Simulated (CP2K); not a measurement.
# CH7AlSi (SMILES [CH3][AlH][SiH3]): PBE/TZV2P-MOLOPT-PBE-GTH (core potential)

What is the energy change on altering one bond length of CH7AlSi at PBE/TZV2P-MOLOPT-PBE-GTH (core potential)? 

Program for the calculation: CP2K 2026.2.

## Step 1: The system as given

The species is CH7AlSi (10 atoms), meant as a singlet with charge 0. As SMILES, `[CH3][AlH][SiH3]`. The shape is that of a PBE0-D4/def2-TZVP optimisation.

Bond lengths: C1–Al2 1.953 Å, Al2–Si3 2.461 Å, C1–H4 1.096 Å, C1–H5 1.092 Å, C1–H6 1.096 Å, Al2–H7 1.593 Å, Si3–H8 1.494 Å, Si3–H9 1.494 Å, Si3–H10 1.490 Å. Some angles: C1–Al2–Si3 120.6°, C1–Al2–H7 118.9°, Si3–Al2–H7 120.4°, Al2–C1–H4 110.5°, Al2–C1–H5 113.7°, Al2–C1–H6 110.2°, Al2–Si3–H8 110.9°, Al2–Si3–H9 110.7°, Al2–Si3–H10 114.1°, H4–C1–H5 108.0°.

## Step 2: The energy at PBE/TZV2P-MOLOPT-PBE-GTH (core potential)

job.inp reads:

```
&GLOBAL
    PROJECT job
    RUN_TYPE ENERGY
    PRINT_LEVEL MEDIUM
&END

&FORCE_EVAL
    METHOD Quickstep
    &DFT
        BASIS_SET_FILE_NAME BASIS_MOLOPT_UZH
        POTENTIAL_FILE_NAME POTENTIAL_UZH
        CHARGE 0
        MULTIPLICITY 1
        &QS
            METHOD GPW
            EPS_DEFAULT 1.0E-10
        &END
        &MGRID
            CUTOFF 400
            REL_CUTOFF 50
            NGRIDS 4
        &END
        &POISSON
            PERIODIC NONE
            POISSON_SOLVER MULTIPOLE
        &END
        ! self-consistent field
        &SCF
            SCF_GUESS ATOMIC
            EPS_SCF 1.0E-06
            MAX_SCF 100
            ADDED_MOS 5
            &DIAGONALIZATION
                ALGORITHM STANDARD
            &END
            &MIXING
                METHOD BROYDEN_MIXING
                ALPHA 0.3
                NBUFFER 8
            &END
        &END
        &XC
            &XC_FUNCTIONAL PBE
            &END
        &END
        &PRINT
            &MOMENTS
                PERIODIC F
                REFERENCE COM
                MAX_MOMENT 1
            &END
            &MO ON
                ENERGIES T
                OCCUPATION_NUMBERS T
                NDIGITS 6
                &EACH
                    QS_SCF 0
                &END
                ADD_LAST NUMERIC
            &END
            &HIRSHFELD OFF
            &END
        &END
    &END
    ! atoms, cell and kinds
    &SUBSYS
        ! box in angstrom
        &CELL
            ABC [angstrom] 11.6 11.4 11.3
            PERIODIC NONE
        &END
        &COORD
            C      4.103600     6.809500     4.577200
            Al     5.941100     6.151800     4.648700
            Si     6.693700     4.735000     6.515000
            H      3.622800     6.501600     3.642100
            H      3.481400     6.466400     5.406200
            H      4.094000     7.905300     4.579200
            H      6.948900     6.551500     3.481900
            H      5.866900     3.494700     6.610600
            H      6.532200     5.447300     7.818100
            H      8.118600     4.308700     6.420000
        &END
        &KIND C
            BASIS_SET TZV2P-MOLOPT-PBE-GTH-q4
            POTENTIAL GTH-PBE-q4
        &END
        &KIND Al
            BASIS_SET TZV2P-MOLOPT-PBE-GTH-q3
            POTENTIAL GTH-PBE-q3
        &END
        &KIND Si
            BASIS_SET TZV2P-MOLOPT-PBE-GTH-q4
            POTENTIAL GTH-PBE-q4
        &END
        &KIND H
            BASIS_SET TZV2P-MOLOPT-PBE-GTH-q1
            POTENTIAL GTH-PBE-q1
        &END
    &END
&END
```

On the command line:

```
$ OMP_NUM_THREADS=1 cp2k.psmp job.inp > job.out
```

Log (excerpt; [...] marks lines left out):

```text
CP2K| version string:                                       CP2K version 2026.2
[...]
 GLOBAL| Method name                                                        CP2K
[...]
 GLOBAL| Run type                                                         ENERGY
[...]
 DFT| Spin restricted Kohn-Sham (RKS) calculation                            RKS
 DFT| Multiplicity                                                             1
[...]
 DFT| Charge                                                                   0
[...]
 FUNCTIONAL| PBE:
 QS| Method:                                                                 GPW
[...]
 QS| Density cutoff [a.u.]:                                                200.0
[...]
 QS| Relative density cutoff [a.u.]:                                        25.0
[...]
                             - Atoms:                                         10
[...]
                             - Spherical basis functions:                    185
[...]
 Number of electrons:                                                         18
[...]
     1 NoMix/Diag. 0.30E+00    2.3     1.39823074       -15.1494967417 -1.51E+01
[...]
    23 Broy./Diag. 0.30E+00    2.6     0.00000037       -15.7712481803 -9.27E-07
  *** SCF run converged in    23 steps ***
[...]
  Overlap energy of the core charge distribution:               0.00000088147527
  Self energy of the core charge distribution:                -39.07600983054754
  Core Hamiltonian energy:                                     10.91358889534380
  Hartree energy:                                              18.53533803750030
  Exchange-correlation energy:                                 -6.14416616405588
  Total energy:                                               -15.77124818028405
[...]
                     Mulliken Population Analysis
 #  Atom  Element  Kind  Atomic population                           Net charge
       1     C        1          4.124605                             -0.124605
       2     Al       2          2.640522                              0.359478
       3     Si       3          3.790224                              0.209776
       4     H        4          1.014149                             -0.014149
       5     H        4          1.007034                             -0.007034
       6     H        4          1.015164                             -0.015164
       7     H        4          1.136674                             -0.136674
       8     H        4          1.090084                             -0.090084
       9     H        4          1.090441                             -0.090441
      10     H        4          1.091102                             -0.091102
 # Total charge                             18.000000                 -0.000000
[...]
  Dipole moment [Debye]
    X= -0.8743710E+00 Y=  0.5196367E+00 Z= -0.3762913E+00  Total=      1.0845009
 ENERGY| Total FORCE_EVAL ( QS ) energy [hartree]            -15.771248180284047
[...]
```

Run time: 63 s. Hardware: 1 thread of Arm Neoverse V1, shared host; peak memory 2 GiB.

## Step 3: The distorted shape

molecule.xyz reads:

```xyz
10

C     -1.379947     0.753499    -1.183350
Al     0.457553     0.095799    -1.111850
Si     1.210153    -1.321001     0.754450
H     -1.860747     0.445599    -2.118450
H     -2.002147     0.410399    -0.354350
H     -1.389547     1.849299    -1.181350
H      1.465353     0.495499    -2.278650
H      0.383353    -2.561301     0.850050
H      1.000200    -0.395000     2.448500
H      2.635053    -1.747301     0.659450
```

job.inp reads:

```
&FORCE_EVAL
    METHOD Quickstep
    &DFT
        BASIS_SET_FILE_NAME BASIS_MOLOPT_UZH
        POTENTIAL_FILE_NAME POTENTIAL_UZH
        CHARGE 0
        MULTIPLICITY 1
        ! Quickstep
        &QS
            METHOD GPW
            EPS_DEFAULT 1.0E-10
        &END QS
        ! plane-wave cutoff in Ry
        &MGRID
            CUTOFF 400
            REL_CUTOFF 50
            NGRIDS 4
        &END MGRID
        &POISSON
            PERIODIC NONE
            POISSON_SOLVER MULTIPOLE
        &END POISSON
        &SCF
            SCF_GUESS ATOMIC
            EPS_SCF 1.0E-06
            MAX_SCF 100
            ADDED_MOS 5
            &DIAGONALIZATION
                ALGORITHM STANDARD
            &END DIAGONALIZATION
            &MIXING
                METHOD BROYDEN_MIXING
                ALPHA 0.3
                NBUFFER 8
            &END MIXING
        &END SCF
        ! functional
        &XC
            &XC_FUNCTIONAL PBE
            &END XC_FUNCTIONAL
        &END XC
        ! extra output
        &PRINT
            &MOMENTS
                PERIODIC F
                REFERENCE COM
                MAX_MOMENT 1
            &END MOMENTS
            &MO ON
                ENERGIES T
                OCCUPATION_NUMBERS T
                NDIGITS 6
                &EACH
                    QS_SCF 0
                &END EACH
                ADD_LAST NUMERIC
            &END MO
            &HIRSHFELD OFF
            &END HIRSHFELD
        &END PRINT
    &END DFT
    &SUBSYS
        &CELL
            ABC [angstrom] 11.6 11.4 11.7
            PERIODIC NONE
        &END CELL
        &TOPOLOGY
            COORD_FILE_NAME molecule.xyz
            COORD_FILE_FORMAT XYZ
            &CENTER_COORDINATES
            &END CENTER_COORDINATES
        &END TOPOLOGY
        &KIND C
            BASIS_SET TZV2P-MOLOPT-PBE-GTH-q4
            POTENTIAL GTH-PBE-q4
        &END KIND
        &KIND Al
            BASIS_SET TZV2P-MOLOPT-PBE-GTH-q3
            POTENTIAL GTH-PBE-q3
        &END KIND
        &KIND Si
            BASIS_SET TZV2P-MOLOPT-PBE-GTH-q4
            POTENTIAL GTH-PBE-q4
        &END KIND
        &KIND H
            BASIS_SET TZV2P-MOLOPT-PBE-GTH-q1
            POTENTIAL GTH-PBE-q1
        &END KIND
    &END SUBSYS
&END FORCE_EVAL
&GLOBAL
    PROJECT_NAME job
    RUN_TYPE ENERGY
    PRINT_LEVEL MEDIUM
&END GLOBAL
```

On the command line:

```
$ OMP_NUM_THREADS=1 cp2k.psmp job.inp > job.out
```

Log (excerpt; [...] marks lines left out):

```text
CP2K| version string:                                       CP2K version 2026.2
[...]
 GLOBAL| Method name                                                        CP2K
[...]
 GLOBAL| Run type                                                         ENERGY
[...]
 DFT| Spin restricted Kohn-Sham (RKS) calculation                            RKS
 DFT| Multiplicity                                                             1
[...]
 DFT| Charge                                                                   0
[...]
 FUNCTIONAL| PBE:
 QS| Method:                                                                 GPW
[...]
 QS| Density cutoff [a.u.]:                                                200.0
[...]
 QS| Relative density cutoff [a.u.]:                                        25.0
[...]
                             - Atoms:                                         10
[...]
                             - Spherical basis functions:                    185
[...]
 Number of electrons:                                                         18
[...]
     1 NoMix/Diag. 0.30E+00    2.2     1.40228529       -15.1144231936 -1.51E+01
[...]
    22 Broy./Diag. 0.30E+00    2.8     0.00000043       -15.7388326023 -8.35E-07
  *** SCF run converged in    22 steps ***
[...]
  Overlap energy of the core charge distribution:               0.00000087398475
  Self energy of the core charge distribution:                -39.07600983054754
  Core Hamiltonian energy:                                     10.74548180382570
  Hartree energy:                                              18.66243995884208
  Exchange-correlation energy:                                 -6.07074540840472
  Total energy:                                               -15.73883260229973
[...]
  Dipole moment [Debye]
    X= -0.8444199E+00 Y=  0.2758925E+00 Z= -0.9945700E+00  Total=      1.3335408
 ENERGY| Total FORCE_EVAL ( QS ) energy [hartree]            -15.738832602299727
[...]
```

Wall time 64 s (1 thread of Arm Neoverse V1, shared host); peak memory 2.1 GiB.

## Step 4: Results

At PBE/TZV2P-MOLOPT-PBE-GTH (core potential):

| quantity | value |
| --- | --- |
| first shape: total energy | -15.77125 Eh |
| first shape: dipole moment | 1.08 D |
| first shape: HOMO energy | -6.26 eV |
| first shape: LUMO energy | -2.46 eV |
| first shape: HOMO–LUMO gap | 3.79 eV |
| distorted shape: total energy | -15.73883 Eh |
| distorted shape: dipole moment | 1.33 D |
| distorted shape: HOMO energy | -6.35 eV |
| distorted shape: LUMO energy | -2.67 eV |
| distorted shape: HOMO–LUMO gap | 3.68 eV |
| energy change with the Si3–H9 bond stretched from 1.494 to 1.942 Å | 0.882 eV |

In words: With the Si3–H9 bond stretched from 1.494 to 1.942 Å the energy rises by 0.88 eV (20.3 kcal/mol). The first shape isn't relaxed at this level, so the change isn't measured from a minimum.
